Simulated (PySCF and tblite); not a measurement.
The numbers below are computed, except where a source is named.
C₄H₁₀O, numbered as in [CH3:1][CH2:2][CH2:3][CH2:4][OH:5].

Level: B3LYP-D3(BJ)/def2-TZVP (IEF-PCM, chloroform)//GFN2-xTB, thermal terms from GFN2-xTB, symmetry numbers and mirror pairs counted. Conformers within 3 kcal/mol (GFN2-xTB free energy) were kept, 10 at most. GIAO shieldings: PBE0/pcSseg-1 (IEF-PCM, chloroform). Shifts are against TMS (¹H), TMS (¹³C) at the same level. Codes: tblite and PySCF.

Predict the averaged NMR shifts at 298.15 K.

¹H: 3.96 (H4, 2H), 1.46 (H3, 2H), 1.36 (H2, 2H), 1.04 (H1, 3H) ppm. ¹³C: 68.5 (C4), 40.5 (C3), 23.4 (C2), 16.7 (C1) ppm.

How do the conformers differ?

Torsions listed: C1–C2–C3–C4, C2–C3–C4–O5, C3–C4–O5–H5. Of a mirror pair one member is shown.
```json
{"conformer": "1", "shape": "180°, 178°, 57°", "weight %": "22.2"}
{"conformer": "2", "shape": "-176°, -69°, 59°", "weight %": "15.2"}
{"conformer": "3", "shape": "-178°, 66°, -179°", "weight %": "13.9"}
{"conformer": "4", "shape": "-176°, 61°, 55°", "weight %": "13.3"}
{"conformer": "5", "shape": "180°, 180°, 180°", "weight %": "11.7"}
```

Not shown: 5 more, 23.6 % in all.

```
signal     1     2     3     4     5  average
    H1  1.06  1.09  1.04  1.03  1.08     1.04
    H2  1.17  1.30  1.51  1.53  1.19     1.36
    H3  1.47  1.40  1.43  1.34  1.55     1.46
    H4  3.87  3.95  4.09  3.94  4.02     3.96
    C1  17.2  17.4  17.2  17.2  17.1     16.7
    C2  23.0  24.3  25.2  24.4  23.1     23.4
    C3  42.6  40.6  38.9  42.1  39.0     40.5
    C4  69.9  69.2  68.6  68.5  70.0     68.5
```

H on N, O and S are left out: they exchange, and hydrogen bonds move them by several ppm. Shifts are unscaled: against experiment ¹³C can be off by 15 ppm or more and ¹H by 0.8 ppm. For its torsions the set is small; conformers may be missing.

Timing: the run behind this (15 atoms in its input) took 6.3 min of wall time on one thread of Arm Neoverse V1. The host was shared, so the time is rough.
